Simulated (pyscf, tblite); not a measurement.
# Routes from H₃C–CH=O + SiH₄

Candidate steps break at most two bonds and form at most two. Each was searched with GFN2-xTB (tblite) first. PySCF, gas phase, ωB97X-D3(BJ)/def2-SVP geometries. Energies: ωB97M-D3(BJ)/def2-TZVP, kJ/mol, from the separated reactants, singlet surface; ΔG‡ with ideal gas, 1 atm, RRHO with modes under 100 cm⁻¹ raised to 100, one conformer, R ln 2 for chiral ones without a mode under 150 cm⁻¹.

```json
[
 {"products": "H₃C–CH₂–O–SiH₃", "type": "addition across a multiple bond or ene-type step", "ΔE‡": "145.1", "ΔE": "-159.9", "ΔG‡ 298 K": "194.9", "ΔG‡ 900 K": "286.4", "ν‡ (cm⁻¹)": "840i"},
 {"products": "H₂C=CH–O–SiH₃ + H₂", "type": "concerted two-bond exchange", "ΔE‡": "181.4", "ΔE": "-14.5", "ΔG‡ 298 K": "220.9", "ΔG‡ 900 K": "313.0", "ν‡ (cm⁻¹)": "1333i"}
]
```

Candidates for which no direct saddle was found, with how the search ended (this doesn't prove that none exists):
- CH₄ + O=CH–SiH₃: search ended on a saddle between other species
- H₃C–CH(OH)–SiH₃: saddle search did not converge

Plain bond fissions and candidates not yet searched are not listed, and one of them may be faster. Each barrier is that of the saddle found; lower ones may exist.
